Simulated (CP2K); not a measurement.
# C3H6O (allyl alcohol): GFN1-xTB

Aim: the vertical ionisation energy of C3H6O (allyl alcohol) at GFN1-xTB, from 2 runs. 

The calculation is run with CP2K 2026.2.

2 further runs of the same task are left out: 1 that didn't finish, 1 set aside as unsound or not needed.

### 1 Starting point

C3H6O has 10 atoms, charge 0, and is taken as a singlet. SMILES: `C=CCO`. Geometry: relaxed at PBE0-D4/def2-TZVP. This is one conformer, not always the lowest.

Bond lengths: C1–C2 1.326 Å, C2–C3 1.492 Å, C3–O4 1.415 Å, C1–H5 1.086 Å, C1–H6 1.084 Å, C2–H7 1.088 Å, C3–H8 1.099 Å, C3–H9 1.094 Å, O4–H10 0.961 Å. Some angles: C1–C2–C3 124.1°, C2–C3–O4 112.1°, C1–C2–H7 120.2°, C3–C2–H7 115.7°, C2–C1–H5 121.2°, C2–C1–H6 121.9°, C2–C3–H8 109.9°, C2–C3–H9 110.3°, O4–C3–H8 111.5°, O4–C3–H9 105.3°.

### 2 The energy at GFN1-xTB

qs.inp

```
&FORCE_EVAL
   METHOD QS
   &DFT
      &QS
         METHOD XTB
         EPS_DEFAULT 1.0E-10
         &XTB
            GFN_TYPE 1
            CHECK_ATOMIC_CHARGES F
         &END XTB
      &END QS
      &POISSON
         PERIODIC NONE
         POISSON_SOLVER ANALYTIC
      &END POISSON
      &SCF
         SCF_GUESS ATOMIC
         EPS_SCF 1.0E-06
         MAX_SCF 100
         &DIAGONALIZATION
            ALGORITHM STANDARD
         &END DIAGONALIZATION
         &MIXING
            METHOD BROYDEN_MIXING
            ALPHA 0.3
            NBUFFER 8
         &END MIXING
      &END SCF
      &PRINT
         &MOMENTS
            PERIODIC F
            REFERENCE COM
            MAX_MOMENT 1
         &END MOMENTS
         &MO ON
            ENERGIES T
            OCCUPATION_NUMBERS T
            NDIGITS 6
            &EACH
               QS_SCF 0
            &END EACH
            ADD_LAST NUMERIC
         &END MO
         &HIRSHFELD OFF
         &END HIRSHFELD
      &END PRINT
   &END DFT
   &SUBSYS
      &CELL
         ABC 19.2 19.4 18.8
         PERIODIC NONE
      &END CELL
      &COORD
         SCALED T
         C    0.46033464   0.53568247   0.55626011
         C    0.52471953   0.51246392   0.54764149
         C    0.54208568   0.44200979   0.52120426
         O    0.58446589   0.44392010   0.45964096
         H    0.41553411   0.50334897   0.54480053
         H    0.44985859   0.58734330   0.57543457
         H    0.56899714   0.54569588   0.55898245
         H    0.49400339   0.41265670   0.51190585
         H    0.57255911   0.41399897   0.56098085
         H    0.56077786   0.47130309   0.42456543
      &END COORD
   &END SUBSYS
&END FORCE_EVAL

&GLOBAL
   PROJECT_NAME qs
   RUN_TYPE ENERGY
   PRINT_LEVEL MEDIUM
&END GLOBAL
```

Run with:

```sh
$ OMP_NUM_THREADS=1 cp2k.psmp -i qs.inp -o qs.out
```

Standard output:

```text
CP2K| version string:                                       CP2K version 2026.2
[...]
 GLOBAL| Method name                                                        CP2K
[...]
 GLOBAL| Run type                                                         ENERGY
[...]
                             - Atoms:                                         10
[...]
                             - Spherical basis functions:                     28
[...]
 Number of electrons:                                                         24
[...]
     1 NoMix/Diag. 0.30E+00    0.0     0.50710017       -14.1614141011 -1.42E+01
[...]
    32 Broy./Diag. 0.30E+00    0.0     0.00000066       -14.2362780304 -5.66E-07
  *** SCF run converged in    32 steps ***
[...]
 TB_DIPOLE| Moment [Debye]         -1.44539128       0.71199595       0.32554427
 TB_DIPOLE| Derivative [a.u.]       0.00000000       0.00000000       0.00000000
[...]
 ENERGY| Total FORCE_EVAL ( QS ) energy [hartree]            -14.236278030418383
[...]
```

Wall time 0.3 s (1 thread of Arm Neoverse V2, shared host).

### 3 The doublet cation, same level

mol.inp

```
&GLOBAL
 PROJECT_NAME mol
 RUN_TYPE ENERGY
 PRINT_LEVEL MEDIUM
&END
&FORCE_EVAL
 METHOD QS
 &DFT
  CHARGE 1
  MULTIPLICITY 2
  UKS T
  # Quickstep
  &QS
   METHOD XTB
   EPS_DEFAULT 1.0E-10
   &XTB
    GFN_TYPE 1
    CHECK_ATOMIC_CHARGES F
   &END
  &END
  # isolated system
  &POISSON
   PERIODIC NONE
   POISSON_SOLVER ANALYTIC
  &END
  &SCF
   SCF_GUESS ATOMIC
   EPS_SCF 1.0E-06
   MAX_SCF 100
   &DIAGONALIZATION
    ALGORITHM STANDARD
   &END
   &MIXING
    METHOD BROYDEN_MIXING
    ALPHA 0.3
    NBUFFER 8
   &END
  &END
  # extra output
  &PRINT
   &MOMENTS
    PERIODIC F
    REFERENCE COM
    MAX_MOMENT 1
   &END
   &MO ON
    ENERGIES T
    OCCUPATION_NUMBERS T
    NDIGITS 6
    &EACH
     QS_SCF 0
    &END
    ADD_LAST NUMERIC
   &END
   &HIRSHFELD OFF
   &END
  &END
 &END
 # atoms, cell and kinds
 &SUBSYS
  # vacuum box
  &CELL
   ABC [angstrom] 19.2 19.4 18.8
   PERIODIC NONE
  &END
  &COORD
   SCALED T
   C    0.46033464   0.53568247   0.55626011
   C    0.52471953   0.51246392   0.54764149
   C    0.54208568   0.44200979   0.52120426
   O    0.58446589   0.44392010   0.45964096
   H    0.41553411   0.50334897   0.54480053
   H    0.44985859   0.58734330   0.57543457
   H    0.56899714   0.54569588   0.55898245
   H    0.49400339   0.41265670   0.51190585
   H    0.57255911   0.41399897   0.56098085
   H    0.56077786   0.47130309   0.42456543
  &END
 &END
&END
```

Run with:

```sh
$ OMP_NUM_THREADS=1 cp2k.psmp -i mol.inp > mol.out 2>&1
```

Standard output:

```text
CP2K| version string:                                       CP2K version 2026.2
[...]
 GLOBAL| Method name                                                        CP2K
[...]
 GLOBAL| Run type                                                         ENERGY
[...]
                             - Atoms:                                         10
[...]
                             - Spherical basis functions:                     28
[...]
 Number of electrons:                                                         12
[...]
     1 NoMix/Diag. 0.30E+00    0.0     0.83431329       -13.5179956989 -1.35E+01
[...]
    87 Broy./Diag. 0.30E+00    0.0     0.00000052       -13.6599012919  1.98E-07
  *** SCF run converged in    87 steps ***
[...]
 TB_DIPOLE| Moment [Debye]         -2.70684350       1.28354338       1.29505829
 TB_DIPOLE| Derivative [a.u.]       0.00000000       0.00000000       0.00000000
[...]
 ENERGY| Total FORCE_EVAL ( QS ) energy [hartree]            -13.659901291902671
[...]
```

Run time: 0.38 s. Hardware: 1 thread of Arm Neoverse V2, shared host.

### 4 Results

Level: GFN1-xTB.

```
                                                quantity         value
                             singlet C3H6O: total energy  -14.23628 Eh
singlet C3H6O: dipole moment (from atomic charges alone)        1.64 D
                              singlet C3H6O: HOMO energy     -12.19 eV
                        singlet C3H6O: dispersion energy  -6.59 kJ/mol
                            doublet cation: total energy  -13.65990 Eh
      doublet cation: HOMO energy (highest over α and β)     -19.14 eV
                       doublet cation: dispersion energy  -6.59 kJ/mol
      vertical ionisation energy (to the doublet cation)     15.684 eV
```

Removing an electron at fixed nuclei costs 15.68 eV (1513 kJ/mol). No empirical shift is applied, and without it xTB methods put this difference several eV too high. The dipole (singlet C3H6O) comes from point charges on the atoms alone, without atomic dipoles, so it is partial.
